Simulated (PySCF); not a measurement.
Gas-phase reaction: C₂HF₃ + 2 CH₃Cl → CHCl₂F + F₂ + C₃H₆ (cyclic)

Energies from PySCF, thermal terms from the rigid-rotor harmonic-oscillator model, ideal gas at 1 bar. † marks an energy on the PBE0/def2-TZVP geometry and frequencies. MP2 freezes the core. All species are closed-shell singlets. MP2 isn't extrapolated to the basis-set limit; its ΔH°(298 K) is 426.9 kJ in def2-SVP and 435.9 kJ in def2-TZVPP. The harmonic model lacks anharmonicity and excited electronic states, which grow with temperature; levels with a mode under 35 cm⁻¹ are left out.

ΔH° and ΔS° at 298 K: BLYP/def2-TZVP† 437 kJ, -28 J/K; HF/def2-TZVP† 515 kJ, -28 J/K; MP2/def2-SVP† 427 kJ, -28 J/K; MP2/def2-TZVPP† 436 kJ, -28 J/K.

**Question.** With the heat capacities included, give log10 K (1 bar) at 500, 800, 1200, 2000, 2500 K from BLYP/def2-TZVP†, HF/def2-TZVP†, MP2/def2-SVP†, MP2/def2-TZVPP†.

**Answer.** 
```json
[
 {"T (K)": "500", "BLYP/def2-TZVP†": "-47.2", "HF/def2-TZVP†": "-55.3", "MP2/def2-SVP†": "-46.1", "MP2/def2-TZVPP†": "-47.0"},
 {"T (K)": "800", "BLYP/def2-TZVP†": "-30.0", "HF/def2-TZVP†": "-35.1", "MP2/def2-SVP†": "-29.3", "MP2/def2-TZVPP†": "-29.9"},
 {"T (K)": "1200", "BLYP/def2-TZVP†": "-20.4", "HF/def2-TZVP†": "-23.8", "MP2/def2-SVP†": "-20.0", "MP2/def2-TZVPP†": "-20.4"},
 {"T (K)": "2000", "BLYP/def2-TZVP†": "-12.7", "HF/def2-TZVP†": "-14.7", "MP2/def2-SVP†": "-12.4", "MP2/def2-TZVPP†": "-12.7"},
 {"T (K)": "2500", "BLYP/def2-TZVP†": "-10.4", "HF/def2-TZVP†": "-12.0", "MP2/def2-SVP†": "-10.2", "MP2/def2-TZVPP†": "-10.4"}
]
```
